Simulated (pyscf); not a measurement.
5 gas-phase steps of one pattern: substitution at C on the doublet surface, C–H broken and C–Ge or C–Si or C–Sn formed. PySCF, gas phase, ωB97X-D3(BJ)/def2-SVP geometries. Electronic energies in kJ/mol, from the separated reactants; ΔE‡ and ΔE at ωB97M-D3(BJ)/def2-TZVP. Rows were drawn at random from the steps of this pattern with a verified saddle, stable references and no exit in the data more than 5 kcal/mol lower.

| row | step | ΔE | ΔE‡ |
|---|---|---|---|
| 1 | CH₄ + HO–Si•(OH)–OH -> H₃C–Si(OH)(OH)–OH + H• | +38.2 | 187.7 |
| 2 | CH₄ + H₃C–Si•(CH₃)–OH → H₃C–Si(CH₃)(CH₃)–OH + H• | +56.6 | 190.6 |
| 3 | CH₄ + Cl–SiH•–Cl -> H₃C–SiH(Cl)–Cl + H• | +60.6 | ? |
| 4 | CH₄ + HO–Ge•(OH)–OH -> H₃C–Ge(OH)(OH)–OH + H• | +108.4 | 206.7 |
| 5 | CH₄ + HO–Sn•(OH)–OH → H₃C–Sn(OH)(OH)–OH + H• | +169.0 | 233.2 |

From a straight line through the complete rows, estimate the missing barrier and say how far the line can be trusted.

Over the 4 complete rows the means are +93.1 (ΔE) and 204.6 (ΔE‡); least squares gives b = 0.35 and a = 172.0 kJ/mol, with residuals of 2.3 kJ/mol (root mean square; largest 3.2, row 4). For row 3: 172.0 + 0.35 × (+60.6) = 193.2 kJ/mol. The computed barrier is 183.4 kJ/mol, 9.8 under the line. The line follows the 4 fitted rows closely, but it misses row 3 by far more than its largest residual. Small residuals over so few rows don't show that it holds for a radical with other substituents. Each barrier is that of the saddle found. Elements up to Kr have no core potential and no relativistic terms here. Elements past Kr carry the def2 core potentials, without spin-orbit coupling.
